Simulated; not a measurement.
The molecule AlH, closed-shell singlet (the spin of the measured ground state).

D_e counts from the fitted minimum to each atom's lowest state at the same level, without counterpoise. The singlet is restricted.

Cores are frozen in the correlated methods. CBS(a, b) extrapolates the correlation energy as X⁻³ and adds the Hartree–Fock energy of set b.

Programs: an electronic-structure code (Gaussian basis) for Hartree–Fock, density functionals and correlated methods. Values without a source in brackets are computed.

```
level                                bond energy D_e (eV)
-----------------------------------  --------------------
SVWN5/def2-TZVPP                                        …
PBE/def2-TZVPP                                      3.010
r2SCAN/def2-TZVPP                                   3.025
CAM-B3LYP/def2-TZVPP                                3.161
wB97X-V/def2-TZVPP                                  3.179
wB97M-V/def2-TZVPP                                  3.256
B2PLYP/def2-TZVPP                                   3.123
CCSD(T)/def2-QZVPP                                  3.175
CCSD(T)/CBS(def2-TZVPP, def2-QZVPP)                 3.200
```

### Question
Complete the blanks.

### Answer

- SVWN5/def2-TZVPP, bond energy D_e (eV): 3.367

Doubts at one or more of the structures used: a restricted determinant that unrestricted orbitals would lower (CCSD(T)/def2-QZVPP, CCSD(T)/CBS(def2-TZVPP, def2-QZVPP)).

The program is a code for electronic structure.
